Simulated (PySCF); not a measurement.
Numbering as in the mapped SMILES `[CH3:1][C:2]([CH3:3])([CH3:4])[NH2:5]`. Hydrogens are named by the atom that carries them.

[PySCF: geometry from GFN2-xTB; shieldings: GIAO PBE0/pcSseg-1; no solvent; non-relativistic Hamiltonian; averaged over atoms made equivalent by symmetry, fast rotation or ring inversion; one computed conformer]

Scale: $^{13}$C (σ = 186.93 ppm) and $^{1}$H (σ = 31.72 ppm) vs TMS; $^{15}$N (σ = 267.73 ppm) vs NH3 (reference shieldings calculated alike).

```json
{"atoms": "N5", "nucleus": "$^{15}$N", "count": "1", "Hirshfeld charge": "-0.23", "δ (ppm)": "?"}
{"atoms": "C2", "nucleus": "$^{13}$C", "count": "1", "Hirshfeld charge": "0.07", "δ (ppm)": "49.0"}
{"atoms": "C1/C3/C4", "nucleus": "$^{13}$C", "count": "3", "Hirshfeld charge": "-0.12", "δ (ppm)": "34.4"}
{"atoms": "H(N5)", "nucleus": "$^{1}$H", "count": "2", "Hirshfeld charge": "0.10", "δ (ppm)": "?"}
{"atoms": "H(C1)/H(C3)/H(C4)", "nucleus": "$^{1}$H", "count": "9", "Hirshfeld charge": "0.04", "δ (ppm)": "1.14"}
```

Complete the table.

Answers


- H(N5): 0.62 ppm, hydrogen on an amine nitrogen; labile proton, position sensitive to the medium
- N5: 73.9 ppm, amine nitrogen

The OH or NH signal is concentration- and solvent-dependent in practice; the value given is the gas-phase one. Shifts are as computed. Against solution values, carbons near 30 ppm lie about +3 ppm off and those near 130 ppm about +5 ppm. Of 246 compounds with measured shifts, 49 miss one by over three times the rms of a fit or turn the order of signals round; such compounds aren't used in these exercises. Experimental scales use liquid or dissolved standards, which lie at an offset from isolated NH3 (liquid NH3: subtract about 20 ppm).

The PBE0/pcSseg-1 NMR shielding run behind this (16 atoms in its input) took 9.5 s (wall time) on one thread (processor not recorded).
